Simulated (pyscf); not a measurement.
H₂N–Ge:–Cl (SMILES [NH2][Ge][Cl]) [singlet] + H₂ (SMILES [H][H]) → Cl–GeH: (SMILES [Cl][GeH]) [singlet] + NH₃ (SMILES N) (four-centre exchange; singlet surface; Ge–N, H–H broken, Ge–H, H–N formed). Optimised with ωB97X-D3(BJ)/def2-SVP in PySCF. Energies in kcal/mol from the separated reactants.

```csv
level,barrier,reaction energy
ωB97X-D3(BJ)/def2-TZVP,31.0,+19.1
PBE/def2-TZVP,___,___
PBE0-D3(BJ)/def2-TZVP,___,+17.6
M06-2X/def2-TZVP,32.2,+20.8
ωB97M-D3(BJ)/def2-TZVP,30.7,+17.3
HF/def2-TZVP,42.9,+12.6
```

Task: Fill in the missing entries.

Result: 
- PBE/def2-TZVP, barrier: 26.1
- PBE/def2-TZVP, reaction energy: +18.0
- PBE0-D3(BJ)/def2-TZVP, barrier: 26.9

The functionals in the table span 6.1 kcal/mol in this barrier, from PBE to M06-2X. On the product side the descent ends in an adduct with a Ge–N contact (not fully relaxed), 26.2 kcal/mol under the separated species and 38.1 kcal/mol under the saddle at ωB97X-D3(BJ)/def2-TZVP. What is counted as broken (Ge–N) persists as a longer contact in the product adduct; parting that adduct is a step of its own. At the saddle there is also a short Ge–H contact that neither side keeps. This is the saddle that the search found; another between the same sides may lie lower. Elements up to Kr have no core potential and no relativistic terms here.
